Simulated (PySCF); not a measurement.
Compound: 2-pentyne, C5H8.
Atom-mapped SMILES: `[CH3:1][C:2]#[C:3][CH2:4][CH3:5]` (hydrogens: H6, H7, H8 on C1; H9, H10 on C4; H11, H12, H13 on C5)

The same species was optimised twice, with GFN2-xTB and with PBE0-D3(BJ)/def2-SVP (PySCF), and the same property calculations (PySCF, gas phase) were run on both structures.

```json
{"coordinate": "C2≡C3 (Å)", "GFN2-xTB": "1.198", "PBE0-D3(BJ)/def2-SVP": "1.213", "change": "+0.015"}
{"coordinate": "C5–H11 (Å)", "GFN2-xTB": "1.088", "PBE0-D3(BJ)/def2-SVP": "1.100", "change": "+0.012"}
{"coordinate": "C5–H13 (Å)", "GFN2-xTB": "1.088", "PBE0-D3(BJ)/def2-SVP": "1.100", "change": "+0.012"}
{"coordinate": "C5–H12 (Å)", "GFN2-xTB": "1.088", "PBE0-D3(BJ)/def2-SVP": "1.100", "change": "+0.012"}
{"coordinate": "C1–H6 (Å)", "GFN2-xTB": "1.090", "PBE0-D3(BJ)/def2-SVP": "1.101", "change": "+0.011"}
{"coordinate": "C1–H8 (Å)", "GFN2-xTB": "1.090", "PBE0-D3(BJ)/def2-SVP": "1.101", "change": "+0.011"}
{"coordinate": "C1–H7 (Å)", "GFN2-xTB": "1.090", "PBE0-D3(BJ)/def2-SVP": "1.101", "change": "+0.011"}
{"coordinate": "C4–H10 (Å)", "GFN2-xTB": "1.094", "PBE0-D3(BJ)/def2-SVP": "1.104", "change": "+0.010"}
{"coordinate": "C4–H9 (Å)", "GFN2-xTB": "1.095", "PBE0-D3(BJ)/def2-SVP": "1.104", "change": "+0.009"}
{"coordinate": "C3–C4 (Å)", "GFN2-xTB": "1.452", "PBE0-D3(BJ)/def2-SVP": "1.460", "change": "+0.008"}
{"coordinate": "C1–C2 (Å)", "GFN2-xTB": "1.448", "PBE0-D3(BJ)/def2-SVP": "1.455", "change": "+0.007"}
{"coordinate": "C4–C5 (Å)", "GFN2-xTB": "1.529", "PBE0-D3(BJ)/def2-SVP": "1.528", "change": "-0.001"}
{"coordinate": "H9–C4–H10 (°)", "GFN2-xTB": "108.0", "PBE0-D3(BJ)/def2-SVP": "105.6", "change": "-2.4"}
{"coordinate": "C3–C4–C5 (°)", "GFN2-xTB": "111.3", "PBE0-D3(BJ)/def2-SVP": "113.4", "change": "+2.1"}
{"coordinate": "H7–C1–H8 (°)", "GFN2-xTB": "108.8", "PBE0-D3(BJ)/def2-SVP": "107.6", "change": "-1.2"}
{"coordinate": "H6–C1–H7 (°)", "GFN2-xTB": "108.8", "PBE0-D3(BJ)/def2-SVP": "107.6", "change": "-1.2"}
{"coordinate": "C2–C1–H6 (°)", "GFN2-xTB": "110.0", "PBE0-D3(BJ)/def2-SVP": "111.3", "change": "+1.3"}
{"coordinate": "H6–C1–H8 (°)", "GFN2-xTB": "108.9", "PBE0-D3(BJ)/def2-SVP": "107.6", "change": "-1.3"}
{"coordinate": "C2–C1–H7 (°)", "GFN2-xTB": "110.0", "PBE0-D3(BJ)/def2-SVP": "111.3", "change": "+1.3"}
{"coordinate": "C2–C1–H8 (°)", "GFN2-xTB": "110.2", "PBE0-D3(BJ)/def2-SVP": "111.3", "change": "+1.1"}
```

Rotational constants: A = 20231, B = 2129, C = 1998 MHz (GFN2-xTB) against A = 20555, B = 2070, C = 1950 MHz (PBE0-D3(BJ)/def2-SVP).

On the GFN2-xTB structure: lowest singlet, TDDFT (eV) 6.35 [B3LYP/def2-SVPD]; isotropic polarisability (au) 61.9 [B3LYP/def2-SVPD]; HOMO (eV) -6.91 [B3LYP/def2-SVPD]; LUMO (eV) 0.41 [B3LYP/def2-SVPD]; dipole (D) 0.07 [B3LYP/def2-SVPD].

Q: What do these properties become on the PBE0-D3(BJ)/def2-SVP structure?

A: 
```json
{"property": "lowest singlet, TDDFT (eV)", "level": "B3LYP/def2-SVPD", "on GFN2-xTB": "6.35", "on PBE0-D3(BJ)/def2-SVP": "6.25", "change": "-0.10"}
{"property": "isotropic polarisability (au)", "level": "B3LYP/def2-SVPD", "on GFN2-xTB": "61.9", "on PBE0-D3(BJ)/def2-SVP": "63.4", "change": "+1.5"}
{"property": "HOMO (eV)", "level": "B3LYP/def2-SVPD", "on GFN2-xTB": "-6.91", "on PBE0-D3(BJ)/def2-SVP": "-6.88", "change": "+0.03"}
{"property": "LUMO (eV)", "level": "B3LYP/def2-SVPD", "on GFN2-xTB": "0.41", "on PBE0-D3(BJ)/def2-SVP": "0.39", "change": "-0.02"}
{"property": "dipole (D)", "level": "B3LYP/def2-SVPD", "on GFN2-xTB": "0.07", "on PBE0-D3(BJ)/def2-SVP": "0.06", "change": "-0.01"}
{"property": "energy, GFN2-xTB geometry as zero (kcal/mol)", "level": "B3LYP/def2-SVPD", "on GFN2-xTB": "0.0", "on PBE0-D3(BJ)/def2-SVP": "-1.1", "change": "-1.1"}
```

The heavy atoms differ by 0.026 Å rms after alignment. Among all bonds C2≡C3 changes most (+0.015 Å). Changes are differences of the printed values. Neither structure is proved a minimum here.

Wall-clock times with 13 atoms in the input: TDDFT B3LYP/def2-SVPD (2 runs), 17 to 44 s each; PBE0-D3(BJ)/def2-SVP geometry optimisation, 41 s. They ran on one thread (processor not recorded). This isn't a like-for-like benchmark.
